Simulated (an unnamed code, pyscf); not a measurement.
NH₃ + NH₂• → NH₂• + NH₃, a hydrogen abstraction on the doublet surface: H–N broken, H–N formed. PySCF, gas phase, ωB97X-D3(BJ)/def2-SVP geometries. Wave-function energies: unnamed code, frozen core, RHF or UHF references. In kJ/mol, from the separated reactants.

Cost: rough CPU time of the saddle's run relative to CCSD(T)/cc-pV(D+d)Z, from one job on a shared machine, with the HF step and its search for lower states.

```json
[
 {"level": "PBE0-D3(BJ)/def2-TZVP", "barrier": "22.21", "reaction energy": "0.00", "cost": "–"},
 {"level": "M06-2X/def2-TZVP", "barrier": "40.49", "reaction energy": "0.00", "cost": "–"},
 {"level": "CCSD(T)/cc-pV(D+d)Z", "barrier": "47.45", "reaction energy": "0.00", "cost": "1"},
 {"level": "CCSDT(Q)/cc-pV(D+d)Z", "barrier": "45.86", "reaction energy": "0.00", "cost": "86"},
 {"level": "CCSD(T)/cc-pV(T+d)Z", "barrier": "47.53", "reaction energy": "0.00", "cost": "13"},
 {"level": "CCSD(T)/cc-pV(Q+d)Z", "barrier": "47.60", "reaction energy": "0.00", "cost": "–"}
]
```

In cc-pV(D+d)Z, going from CCSD(T) to CCSDT(Q) shifts the barrier by -1.60 and the reaction energy by 0.00 kJ/mol. With HF in the quadruple-zeta basis and the correlation energy extrapolated as X⁻³ from X = 3, 4, CCSD(T) gives 46.48 and 0.00; adding the double-zeta shift gives ΔE‡ = 44.89 and ΔE = 0.00 kJ/mol, without core correlation, relativity or geometry relaxation at these levels. One saddle was located; it need not be the lowest between these sides. The angle at the transferred H is 152°.
